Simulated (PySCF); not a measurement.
3-chloropentane (CCC(Cl)CC, C$_{5}$H$_{11}$Cl)

Geometry (Å), atoms numbered from 1 in this order:
```xyz
17

C    -3.132    1.156   -0.679
C    -1.836    0.365   -0.704
C    -0.582    1.203   -0.884
Cl   -0.651    2.059   -2.481
C     0.700    0.393   -0.797
C     1.976    1.214   -0.867
H    -3.998    0.492   -0.539
H    -3.271    1.707   -1.620
H    -3.136    1.890    0.143
H    -1.717   -0.189    0.244
H    -1.864   -0.394   -1.504
H    -0.564    2.016   -0.139
H     0.686   -0.365   -1.598
H     0.663   -0.162    0.157
H     2.024    1.948   -0.047
H     2.033    1.766   -1.816
H     2.864    0.569   -0.791
```

The calculation used PySCF 2.14.0, quadratic response CAM-B3LYP/def2-TZVPD first hyperpolarisability, Taylor convention, gas phase. Geometry: PBE0-D3(BJ)/def2-SVP.

Q: Give the tensor of the second harmonic β(−2ω;ω,ω) at 1907 nm in the axes of these coordinates.

A: In au, Taylor convention; rows are the first index (the induced dipole):
```tsv
	xx	yy	zz	xy	xz	yz
x	+0.8	0.0	-0.6	-0.3	+6.9	+0.1
y	-0.3	-5.9	+0.6	0.0	+0.1	-0.7
z	+6.8	-0.6	-1.0	+0.1	-0.6	+0.5
```
Norm of βᵢ = ⅓ Σⱼ (βᵢⱼⱼ + βⱼᵢⱼ + βⱼⱼᵢ): 7.7 au, hyper-Rayleigh value 4.7 au.

Timing: the PySCF run behind this (17 atoms in its input) took 79 s of wall time on one thread of Arm Neoverse V1, with a peak memory of 1.4 GiB. The host was shared, so the time is rough.
